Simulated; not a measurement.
**UCCSD(T)/def2-TZVP run of SiNH4 (SMILES [NH][SiH3])**

What is the energy change on altering one bond length of SiNH4 at UCCSD(T)/def2-TZVP? 

Program for the calculation: unnamed code.

43 further runs of the same task are left out: 43 set aside as unsound or not needed.

## 1. Starting point

The species is SiNH4 (6 atoms), meant as a doublet with charge 0. SMILES: `[NH][SiH3]`. The coordinates come from a PBE0-D4/def2-TZVP relaxation.

Bond lengths: N1–Si2 1.753 Å, N1–H3 1.023 Å, Si2–H4 1.491 Å, Si2–H5 1.491 Å, Si2–H6 1.481 Å. Angles: N1–Si2–H4 110.8°, N1–Si2–H5 109.1°, N1–Si2–H6 109.3°, Si2–N1–H3 111.9°, H4–Si2–H5 108.6°, H4–Si2–H6 109.5°, H5–Si2–H6 109.5°.

## 2. A single-point energy at UCCSD(T)/def2-TZVP

in.yaml reads:

```yaml
crystal:
  periodic: [false, false, false]
  atoms:
    - {symbol: N, position_ang: [0.592100, -0.835200, 0.909500]}
    - {symbol: Si, position_ang: [-0.203700, 0.347600, -0.110000]}
    - {symbol: H, position_ang: [0.922800, -1.640700, 0.372700]}
    - {symbol: H, position_ang: [-1.310600, -0.282300, -0.885500]}
    - {symbol: H, position_ang: [0.789500, 0.911800, -1.068900]}
    - {symbol: H, position_ang: [-0.748100, 1.434800, 0.736200]}
basis:
  gaussian:
    orbitals: def2-TZVP
accuracy: high
scf:
  omitted_lower_state_checks: [cluster_reference, increment]
correlation:
  method: ccsd_t
  frozen_orbitals: {H: 0, "N": 1, Si: 5}
magnetization:
  spin_polarized: true
  initial_magnetization: 1
```

Command:

```bash
$ dft run in.yaml --threads 1 --pin off --max-ram 3480MiB --events-out events.jsonl --progress --plain --runs-dir runs
```

Log:

```text
Warning: RAYON_NUM_THREADS=1 ignored (pool sized by the plan → 1); use --threads N
Functional definition: HF
  name "HF"
  exchange = exact_x
  correlation = 0
these checks for a lower state are left out or cut short: cluster_reference, increment
1669 factors; integrals over basis functions are off by at most 3.6e-9 eV
mean field evaluation 1: about -9403.8411 eV, gradient 2.1e1 eV
mean field evaluation 2: about -9403.8520 eV, gradient 2.1e1 eV
mean field evaluation 4: about -9407.0770 eV, gradient 3.1e0 eV
mean field evaluation 8: about -9407.2478 eV, gradient 1.5e-1 eV
mean field evaluation 16: about -9407.0820 eV, gradient 2.0e0 eV
mean field evaluation 32: about -9407.2442 eV, gradient 9.6e-1 eV
mean field -9407.24835524 eV, -345.7100005931 hartree, gradient 6.0e-8 eV, S^2 0.759225; 4 other end points of the search recorded, 0 dependent functions left out
6 core orbitals not correlated: weight in the atoms' cores, before any rotation towards them, 1.000 or more for the frozen orbitals, at most 0.000 for the correlated occupied ones
reference -9407.24835524 eV, -345.7100005931 hartree; 7, 6 occupied and 79, 80 virtual orbitals, 1669 factors
second order -7.85455669 eV of doubles, -0.00000000 eV of singles
cycle   1  -8.58296196 eV  change   -7.3e-1 eV  update   6.7e-2
cycle   2  -8.87588511 eV  change   -2.9e-1 eV  update   2.3e-2
cycle   3  -8.91310507 eV  change   -3.7e-2 eV  update   1.1e-2
cycle   4  -8.91185134 eV  change    1.3e-3 eV  update   5.3e-3
cycle   5  -8.91282296 eV  change   -9.7e-4 eV  update   2.7e-3
cycle   6  -8.91341284 eV  change   -5.9e-4 eV  update   1.0e-3
cycle   7  -8.91356371 eV  change   -1.5e-4 eV  update   3.8e-4
cycle   8  -8.91366236 eV  change   -9.9e-5 eV  update   1.3e-4
cycle   9  -8.91362546 eV  change    3.7e-5 eV  update   5.4e-5
cycle  10  -8.91361018 eV  change    1.5e-5 eV  update   2.6e-5
cycle  11  -8.91361417 eV  change   -4.0e-6 eV  update   1.8e-5
cycle  12  -8.91361369 eV  change    4.8e-7 eV  update   1.5e-5
cycle  13  -8.91361800 eV  change   -4.3e-6 eV  update   1.2e-5
cycle  14  -8.91361310 eV  change    4.9e-6 eV  update   7.6e-6
cycle  15  -8.91361063 eV  change    2.5e-6 eV  update   3.1e-6
cycle  16  -8.91361128 eV  change   -6.6e-7 eV  update   1.4e-6
cycle  17  -8.91361115 eV  change    1.3e-7 eV  update   6.6e-7
cycle  18  -8.91361107 eV  change    7.7e-8 eV  update   3.1e-7
cycle  19  -8.91361095 eV  change    1.2e-7 eV  update   1.6e-7
cycle  20  -8.91361097 eV  change   -2.1e-8 eV  update   8.1e-8
cycle  21  -8.91361100 eV  change   -2.5e-8 eV  update   4.5e-8
cycle  22  -8.91361102 eV  change   -2.3e-8 eV  update   2.8e-8
cycle  23  -8.91361103 eV  change   -6.3e-9 eV  update   1.9e-8
cycle  24  -8.91361106 eV  change   -3.4e-8 eV  update   7.3e-8
cycle  25  -8.91361106 eV  change   -3.9e-9 eV  update   2.0e-8
cycle  26  -8.91361107 eV  change   -2.8e-9 eV  update   5.7e-9
cycle  27  -8.91361107 eV  change   4.5e-11 eV  update   2.2e-9
cycle  28  -8.91361107 eV  change   1.8e-10 eV  update  8.7e-10
perturbative correction -0.27217358 eV, -0.0100021945 hartree
Total energy: -9416.43413988 eV, -346.0475719525 hartree
Checks for a lower state left out: cluster_reference, increment
```

It took 36 s on 1 thread of Arm Neoverse V2, shared host; peak memory 1 GiB.

## 3. The distorted shape

in.yaml reads:

```yaml
crystal:
  periodic: [false, false, false]
  atoms:
    - {symbol: N, position_ang: [0.195261, 0.131397, 1.553658]}
    - {symbol: Si, position_ang: [-0.600539, 1.314197, 0.534158]}
    - {symbol: H, position_ang: [0.922800, -1.640700, 0.372700]}
    - {symbol: H, position_ang: [-1.707439, 0.684297, -0.241342]}
    - {symbol: H, position_ang: [0.392661, 1.878397, -0.424742]}
    - {symbol: H, position_ang: [-1.144939, 2.401397, 1.380358]}
basis:
  gaussian: {orbitals: def2-TZVP}
magnetization: {spin_polarized: true, initial_magnetization: 1}
correlation: {method: ccsd_t, frozen_orbitals: {H: 0, "N": 1, Si: 5}}
accuracy: high
scf: {omitted_lower_state_checks: [cluster_reference, increment]}
```

Command:

```bash
$ dft run in.yaml --threads 1 --pin off --max-ram 3480MiB --events-out events.jsonl --progress --plain --runs-dir runs
```

Log:

```text
Warning: RAYON_NUM_THREADS=1 ignored (pool sized by the plan → 1); use --threads N
[... 4 set-up lines as earlier in the session ...]
these checks for a lower state are left out or cut short: cluster_reference, increment
1667 factors; integrals over basis functions are off by at most 3.6e-9 eV
mean field evaluation 1: about -9396.9285 eV, gradient 2.1e1 eV
mean field evaluation 2: about -9396.9416 eV, gradient 2.1e1 eV
mean field evaluation 4: about -9401.1582 eV, gradient 4.5e0 eV
mean field evaluation 8: about -9401.2066 eV, gradient 6.7e-1 eV
mean field evaluation 16: about -9404.2162 eV, gradient 5.9e-5 eV
mean field evaluation 32: about -9404.2162 eV, gradient 2.5e-3 eV
mean field evaluation 64: about -9401.2112 eV, gradient 1.3e0 eV
mean field evaluation 96: about -9401.2096 eV, gradient 7.1e-6 eV
mean field -9404.21617942 eV, -345.5985701869 hartree, gradient 3.1e-8 eV, S^2 1.705791; 6 other end points of the search recorded, 0 dependent functions left out
6 core orbitals not correlated: weight in the atoms' cores, before any rotation towards them, 1.000 or more for the frozen orbitals, at most 0.000 for the correlated occupied ones
reference -9404.21617942 eV, -345.5985701869 hartree; 7, 6 occupied and 79, 80 virtual orbitals, 1667 factors
second order -6.69798388 eV of doubles, -0.00000000 eV of singles
cycle   1  -7.50926482 eV  change   -8.1e-1 eV  update   7.1e-2
cycle   2  -7.81906242 eV  change   -3.1e-1 eV  update   2.7e-2
cycle   3  -7.85793409 eV  change   -3.9e-2 eV  update   1.5e-2
cycle   4  -7.86248164 eV  change   -4.5e-3 eV  update   9.8e-3
cycle   5  -7.86858066 eV  change   -6.1e-3 eV  update   6.4e-3
cycle   6  -7.87504458 eV  change   -6.5e-3 eV  update   4.9e-3
cycle   7  -7.88224465 eV  change   -7.2e-3 eV  update   3.9e-3
cycle   8  -7.88771201 eV  change   -5.5e-3 eV  update   2.6e-3
cycle   9  -7.88921313 eV  change   -1.5e-3 eV  update   1.6e-3
cycle  10  -7.89006648 eV  change   -8.5e-4 eV  update   1.1e-3
cycle  11  -7.89139212 eV  change   -1.3e-3 eV  update   8.9e-4
cycle  12  -7.89138677 eV  change    5.4e-6 eV  update   5.6e-4
cycle  13  -7.89133569 eV  change    5.1e-5 eV  update   3.4e-4
cycle  14  -7.89128779 eV  change    4.8e-5 eV  update   1.8e-4
cycle  15  -7.89135628 eV  change   -6.8e-5 eV  update   1.2e-4
cycle  16  -7.89144872 eV  change   -9.2e-5 eV  update   8.0e-5
cycle  17  -7.89145134 eV  change   -2.6e-6 eV  update   5.2e-5
cycle  18  -7.89143953 eV  change    1.2e-5 eV  update   2.7e-5
cycle  19  -7.89142059 eV  change    1.9e-5 eV  update   1.6e-5
cycle  20  -7.89140595 eV  change    1.5e-5 eV  update   1.0e-5
cycle  21  -7.89139056 eV  change    1.5e-5 eV  update   6.0e-6
cycle  22  -7.89138282 eV  change    7.7e-6 eV  update   2.7e-6
cycle  23  -7.89138160 eV  change    1.2e-6 eV  update   1.4e-6
cycle  24  -7.89138142 eV  change    1.8e-7 eV  update   1.0e-6
cycle  25  -7.89138152 eV  change   -1.0e-7 eV  update   6.9e-7
cycle  26  -7.89138182 eV  change   -3.0e-7 eV  update   4.3e-7
cycle  27  -7.89138204 eV  change   -2.3e-7 eV  update   2.2e-7
cycle  28  -7.89138219 eV  change   -1.5e-7 eV  update   1.1e-7
cycle  29  -7.89138224 eV  change   -4.8e-8 eV  update   7.5e-8
cycle  30  -7.89138225 eV  change   -1.4e-8 eV  update   6.2e-8
cycle  31  -7.89138225 eV  change  -1.5e-10 eV  update   5.1e-8
cycle  32  -7.89138225 eV  change    1.7e-9 eV  update   4.3e-8
cycle  33  -7.89138224 eV  change    1.0e-8 eV  update   3.5e-8
cycle  34  -7.89138224 eV  change    4.9e-9 eV  update   3.0e-8
cycle  35  -7.89138226 eV  change   -2.2e-8 eV  update   7.8e-8
cycle  36  -7.89138225 eV  change    9.1e-9 eV  update   2.8e-8
cycle  37  -7.89138224 eV  change    5.2e-9 eV  update   1.5e-8
cycle  38  -7.89138224 eV  change    4.8e-9 eV  update   9.4e-9
cycle  39  -7.89138224 eV  change   2.6e-10 eV  update   5.4e-9
cycle  40  -7.89138224 eV  change   2.0e-11 eV  update   3.6e-9
cycle  41  -7.89138224 eV  change  -2.0e-10 eV  update   2.3e-9
cycle  42  -7.89138224 eV  change   3.6e-10 eV  update   1.7e-9
cycle  43  -7.89138224 eV  change   6.5e-10 eV  update   1.1e-9
cycle  44  -7.89138224 eV  change   6.0e-10 eV  update  6.3e-10
cycle  45  -7.89138224 eV  change   3.7e-10 eV  update  4.2e-10
perturbative correction -0.25766413 eV, -0.0094689822 hartree
Total energy: -9412.36522578 eV, -345.8980421173 hartree
Checks for a lower state left out: cluster_reference, increment
```

Wall time 50 s (1 thread of Arm Neoverse V2, shared host); peak memory 1 GiB.

## 4. What came out

At UCCSD(T)/def2-TZVP, 6 core orbitals frozen:

```
                                                         quantity          value
                                        first shape: total energy  -346.04757 Eh
         first shape: correlation energy (6 core orbitals frozen)     -337.6 mEh
                                      first shape: (T) correction     -10.00 mEh
                   first shape: ⟨S²⟩ of the reference determinant          0.759
                                       first shape: T1 diagnostic          0.015
                                    distorted shape: total energy  -345.89804 Eh
     distorted shape: correlation energy (6 core orbitals frozen)     -299.5 mEh
                                  distorted shape: (T) correction      -9.47 mEh
               distorted shape: ⟨S²⟩ of the reference determinant          1.706
                                   distorted shape: T1 diagnostic          0.025
energy change with the N1–H3 bond stretched from 1.023 to 2.250 Å       4.069 eV
```

**Reading.** With the N1–H3 bond stretched from 1.023 to 2.250 Å the energy rises by 4.07 eV (393 kJ/mol). The first shape isn't relaxed at this level, so the change isn't measured from a minimum. The triples (first shape) make up 3.0 % of the correlation energy. ⟨S²⟩ (distorted shape) is 1.71 where a pure doublet has 0.75: the reference is spin-contaminated. The triples (distorted shape) make up 3.2 % of the correlation energy.
